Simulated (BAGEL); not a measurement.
# RI-MP2/def2-TZVP (density fitting with cc-pvqz-jkfit) run of C2H4 (ethylene)

What is the energy change on altering one bond length of C2H4 (ethylene) at RI-MP2/def2-TZVP (density fitting with cc-pvqz-jkfit)? 

The calculation is run with BAGEL 1.2.2.

9 further runs of the same task are left out: 9 set aside as unsound or not needed.

### 1 The structure to begin with

The species is C2H4 (6 atoms), meant as a singlet with charge 0. SMILES: `C=C`. The coordinates come from a PBE0-D4/def2-TZVP relaxation.

Bond lengths: C1–C2 1.323 Å, C1–H3 1.085 Å, C1–H4 1.085 Å, C2–H5 1.085 Å, C2–H6 1.085 Å. Angles: C1–C2–H5 121.7°, C1–C2–H6 121.7°, C2–C1–H3 121.7°, C2–C1–H4 121.7°, H5–C2–H6 116.7°, H3–C1–H4 116.7°.

### 2 The energy at RI-MP2/def2-TZVP (density fitting with cc-pvqz-jkfit)

Input file input.json:

```json
{ "bagel": [

{
  "title": "molecule",
  "basis": "def2-tzvp.json",
  "df_basis": "cc-pvqz-jkfit",
  "angstrom": "true",
  "geometry": [
    { "atom": "C", "xyz": [      -0.087440,      -0.639940,      -0.142820 ] },
    { "atom": "C", "xyz": [       0.087490,       0.639940,       0.142810 ] },
    { "atom": "H", "xyz": [       0.031980,      -1.412740,       0.608940 ] },
    { "atom": "H", "xyz": [      -0.357440,      -0.969100,      -1.140500 ] },
    { "atom": "H", "xyz": [      -0.032090,       1.412740,      -0.608910 ] },
    { "atom": "H", "xyz": [       0.357510,       0.969090,       1.140480 ] }
  ]
},

{
  "title": "hf"
},

{
  "title": "mp2",
  "ncore": 2
}

]}
```

The basis set def2-TZVP is read from a file made from the Basis Set Exchange's data (not shown).

The run is started by

```console
$ BAGEL_NUM_THREADS=1 BAGEL input.json > input.out
```

Standard output:

```text
* using 1 threads per process

  ===============================================================
  ===============================================================

  *** Geometry ***

  { "atom" : "C", "xyz" : [     -0.165238,     -1.209311,     -0.269891 ] },
  { "atom" : "C", "xyz" : [      0.165332,      1.209311,      0.269872 ] },
  { "atom" : "H", "xyz" : [      0.060433,     -2.669692,      1.150730 ] },
  { "atom" : "H", "xyz" : [     -0.675464,     -1.831334,     -2.155233 ] },
  { "atom" : "H", "xyz" : [     -0.060641,      2.669692,     -1.150673 ] },
  { "atom" : "H", "xyz" : [      0.675596,      1.831315,      2.155195 ] },

  Number of auxiliary basis functions:      416

  Since a DF basis is specified, we compute 2- and 3-index integrals:
    o Being stored without compression. Storage requirement is 0.025 GB

  Number of basis functions:       86
  Number of electrons      :       16

    * METHOD: MOLECULE                             0.16

  *** RHF ***

  === Nuclear Repulsion ===
    33.4864174390

      * DIIS with orbital gradients will be used.

  === RHF iteration (def2-tzvp.json) ===
      0        -77.96410951          0.02285023           0.02
      1        -78.05006478          0.00843784           0.02
      2        -78.06444828          0.00179675           0.02
      3        -78.06514147          0.00011629           0.02
      4        -78.06514563          0.00001469           0.02
      5        -78.06514570          0.00000230           0.02
      6        -78.06514570          0.00000022           0.02
      7        -78.06514570          0.00000005           0.02
      8        -78.06514570          0.00000001           0.02
    * SCF iteration converged.

    * Permanent dipole moment:
           (    0.000042,    -0.000004,    -0.000010) a.u.

    * METHOD: HF                                   0.25

  *** RHF ***

  === Nuclear Repulsion ===
    33.4864174390

      * DIIS with orbital gradients will be used.

  === RHF iteration (def2-tzvp.json) ===
      0        -78.06514570          0.00000000           0.02
    * SCF iteration converged.

    * Permanent dipole moment:
           (    0.000042,    -0.000005,    -0.000010) a.u.

  === DF-MP2 calculation ===

    * freezing 2 orbitals
    * 3-index integral transformation done
    * assembly done

      MP2 correlation energy:   -0.3235004009      0.02

      MP2 total energy:        -78.3886461043

    * METHOD: MP2                                  0.07

  ===============================================================
```

Run time: 0.6 s. Hardware: 1 thread of Arm Neoverse V1, shared host.

### 3 The distorted shape, same level

Input file input.json:

```json
{ "bagel" : [

{
  "title" : "molecule",
  "basis" : "def2-tzvp.json",
  "df_basis" : "cc-pvqz-jkfit",
  "angstrom" : true,
  "geometry" : [
    { "atom" : "C", "xyz" : [      -0.051569,      -0.871761,       0.082677 ] },
    { "atom" : "C", "xyz" : [       0.123361,       0.408119,       0.368307 ] },
    { "atom" : "H", "xyz" : [       0.067851,      -1.644561,       0.834437 ] },
    { "atom" : "H", "xyz" : [      -0.321569,      -1.200921,      -0.915003 ] },
    { "atom" : "H", "xyz" : [      -0.032090,       1.412740,      -0.608910 ] },
    { "atom" : "H", "xyz" : [       0.393381,       0.737269,       1.365977 ] }
  ]
},

{ "title" : "hf" },

{ "title" : "mp2", "ncore" : 2 }

]}
```

The basis set def2-TZVP is read from a file made from the Basis Set Exchange's data (not shown).

The run is started by

```console
$ BAGEL_NUM_THREADS=1 BAGEL input.json > input.out
```

Standard output:

```text
* using 1 threads per process

  ===============================================================
  ===============================================================

  *** Geometry ***

  { "atom" : "C", "xyz" : [     -0.097451,     -1.647390,      0.156237 ] },
  { "atom" : "C", "xyz" : [      0.233119,      0.771233,      0.695999 ] },
  { "atom" : "H", "xyz" : [      0.128220,     -3.107770,      1.576857 ] },
  { "atom" : "H", "xyz" : [     -0.607677,     -2.269412,     -1.729105 ] },
  { "atom" : "H", "xyz" : [     -0.060641,      2.669692,     -1.150673 ] },
  { "atom" : "H", "xyz" : [      0.743382,      1.393236,      2.581322 ] },

  Number of auxiliary basis functions:      416

  Since a DF basis is specified, we compute 2- and 3-index integrals:
    o Being stored without compression. Storage requirement is 0.025 GB

  Number of basis functions:       86
  Number of electrons      :       16

    * METHOD: MOLECULE                             0.16

  *** RHF ***

  === Nuclear Repulsion ===
    32.5645350186

      * DIIS with orbital gradients will be used.

  === RHF iteration (def2-tzvp.json) ===
      0        -77.91495052          0.02269918           0.02
      1        -78.00209700          0.00907176           0.02
      2        -78.01952382          0.00190278           0.02
      3        -78.02042835          0.00017251           0.02
      4        -78.02044377          0.00004681           0.02
      5        -78.02044534          0.00002519           0.02
      6        -78.02044556          0.00000828           0.02
      7        -78.02044561          0.00000189           0.02
      8        -78.02044561          0.00000041           0.02
      9        -78.02044561          0.00000015           0.02
     10        -78.02044561          0.00000004           0.02
     11        -78.02044561          0.00000001           0.02
     12        -78.02044561          0.00000001           0.02
    * SCF iteration converged.

    * Permanent dipole moment:
           (   -0.006942,     0.097405,    -0.061622) a.u.

    * METHOD: HF                                   0.36

  *** RHF ***

  === Nuclear Repulsion ===
    32.5645350186

      * DIIS with orbital gradients will be used.

  === RHF iteration (def2-tzvp.json) ===
      0        -78.02044561          0.00000000           0.02
    * SCF iteration converged.

    * Permanent dipole moment:
           (   -0.006942,     0.097405,    -0.061622) a.u.

  === DF-MP2 calculation ===

    * freezing 2 orbitals
    * 3-index integral transformation done
    * assembly done

      MP2 correlation energy:   -0.3280669679      0.02

      MP2 total energy:        -78.3485125759

    * METHOD: MP2                                  0.07

  ===============================================================
```

It took 0.72 s on 1 thread of Arm Neoverse V1, shared host.

### 4 Summary of results

Level: RI-MP2/def2-TZVP (density fitting with cc-pvqz-jkfit), 2 core orbitals frozen.

```
                                                         quantity         value
                                        first shape: total energy  -78.38865 Eh
         first shape: correlation energy (2 core orbitals frozen)    -323.5 mEh
                                    distorted shape: total energy  -78.34851 Eh
     distorted shape: correlation energy (2 core orbitals frozen)    -328.1 mEh
energy change with the C2–H5 bond stretched from 1.085 to 1.410 Å      1.092 eV
```

In words: With the C2–H5 bond stretched from 1.085 to 1.410 Å the energy rises by 1.09 eV (25 kcal/mol). The first shape isn't relaxed at this level, so the change isn't measured from a minimum.
